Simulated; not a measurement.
Input file:

```yaml
crystal:
  periodic: [false, false, false]
  atoms:
    - {symbol: Ge, position_ang: [0.000000, 0.000000, 0.000000]}
    - {symbol: H, position_ang: [0.000000, 0.000000, 1.434000]}
basis:
  gaussian: {orbitals: cc-pVTZ}
magnetization: {spin_polarized: false, initial_magnetization: 1}
hamiltonian: {xc: {name: r2SCAN}}
correlation: {method: bccd_t, electrons: outside_noble_gas, diis_vectors: 2}
```

```sh
$ dft run in.yaml --threads 1 --pin off --events-out ev --progress --plain --max-ram 2393MiB
```

Log:

```
356 factors; integrals over basis functions are off by at most 1.8e-3 eV
mean field evaluation 1: about -56532.3875 eV, gradient 1.2e1 eV
mean field evaluation 2: about -56532.3865 eV, gradient 1.2e1 eV
mean field evaluation 4: about -56532.7487 eV, gradient 2.2e0 eV
mean field evaluation 8: about -56532.7367 eV, gradient 2.5e0 eV
mean field evaluation 16: about -56532.7624 eV, gradient 8.4e-7 eV
mean field -56532.76235594 eV, -2077.5406972983 hartree, gradient 1.1e-6 eV, S^2 0.750000; 2 other end points of the search recorded, 0 dependent functions left out
mean field evaluation 32: about -56488.4623 eV, gradient 5.3e0 eV
14 core orbitals not correlated: weight in the atoms' cores, before any rotation towards them, 0.999 or more for the frozen orbitals, at most 0.001 for the correlated occupied ones
reference -56488.34842496 eV, -2075.9085154397 hartree; 3, 2 occupied and 40, 41 virtual orbitals, 356 factors
second order -2.15262461 eV of doubles, -0.16046965 eV of singles
cycle   1  -2.66830286 eV  change   -3.6e-1 eV  update   5.1e-2
cycle   2  -2.80287975 eV  change   -1.3e-1 eV  update   1.9e-2
cycle   3  -2.81473470 eV  change   -1.2e-2 eV  update   6.2e-3
cycle   4  -2.81614602 eV  change   -1.4e-3 eV  update   2.0e-3
cycle   5  -2.81569358 eV  change    4.5e-4 eV  update   6.2e-4
cycle   6  -2.81569731 eV  change   -3.7e-6 eV  update   2.4e-4
cycle   7  -2.81559509 eV  change    1.0e-4 eV  update   9.3e-5
cycle   8  -2.81556561 eV  change    2.9e-5 eV  update   3.9e-5
cycle   9  -2.81553658 eV  change    2.9e-5 eV  update   1.8e-5
cycle  10  -2.81552932 eV  change    7.3e-6 eV  update   7.0e-6
cycle  11  -2.81552544 eV  change    3.9e-6 eV  update   3.1e-6
perturbative correction -0.06675267 eV, -0.0024531155 hartree
Total energy: -56491.23070308 eV, -2076.0144372067 hartree
```

Ran on 1 thread of Arm Neoverse V2, shared host: 4.8 s wall, 0.19 GiB peak host memory.
